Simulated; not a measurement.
System: HOCl, charge 0, singlet. HOCl (SMILES ClO).
B3LYP-D3(BJ)/def2-TZVP minimum from the program:
```xyz
3

O      0.0220     1.1044    -0.0012
H     -0.9233     1.3146     0.0160
Cl     0.0439    -0.5970    -0.0004
```
Charge 0, spin multiplicity 1.

Wanted: enthalpy of formation at 298 K (by atomisation, with harmonic B3LYP-D3(BJ) thermal terms and the atoms' measured values of the G2/97 table; no spin-orbit terms), in kcal/mol. UHF or UKS for unpaired electrons; spin-orbit terms are left out. CBS(X,Y): correlation extrapolated as X^-3, Hartree-Fock from the larger set (Q,5: extrapolated as (X+1)exp(-9√X)). A bracket is a step between two methods taken in the basis named. Functionals run without relativity, which enters their misses. Double hybrids freeze cores in their MP2 part. 'core' is core correlation in cc-pwCVTZ (1s frozen past Ne), 'X2C' scalar relativity in cc-pVTZ-DK, both at CCSD(T). Where a partner has so few electrons that a lower coupled-cluster level is exact, that level stands in.

Measured: -18.4 kcal/mol, -76.8 kJ/mol (Active Thermochemical Tables 1.112 (ions: stationary electron), as tabulated in the package chemicals); atomic spin-orbit terms, which the calculations lack, would raise the computed values.

Task: How far off this value is PBE/def2-TZVPD, in which direction, and which of these levels come nearer: r2SCAN/def2-TZVPD, PBE0/def2-TZVPD, wB97M-V/def2-TZVPD, B2PLYP/def2-TZVPD, CCSD(T)/CBS(cc-pV(Q+d)Z,cc-pV(5+d)Z) + core + X2C?

Result: PBE gives -27.8 kcal/mol, 9.4 kcal/mol below it. Errors of the others: r2SCAN/def2-TZVPD 0.7; PBE0/def2-TZVPD 3.2; wB97M-V/def2-TZVPD -0.5; B2PLYP/def2-TZVPD 4.7; CCSD(T)/CBS(cc-pV(Q+d)Z,cc-pV(5+d)Z) + core + X2C -1.0; CCSD(T)/CBS(cc-pV(Q+d)Z,cc-pV(5+d)Z) + [CCSDT(Q) - CCSD(T)]/cc-pV(T+d)Z + [CCSDTQ - CCSDT(Q)]/cc-pV(D+d)Z + core + X2C -1.2 kcal/mol. Nearer than PBE: r2SCAN/def2-TZVPD, PBE0/def2-TZVPD, wB97M-V/def2-TZVPD, B2PLYP/def2-TZVPD, CCSD(T)/CBS(cc-pV(Q+d)Z,cc-pV(5+d)Z) + core + X2C, CCSD(T)/CBS(cc-pV(Q+d)Z,cc-pV(5+d)Z) + [CCSDT(Q) - CCSD(T)]/cc-pV(T+d)Z + [CCSDTQ - CCSDT(Q)]/cc-pV(D+d)Z + core + X2C.
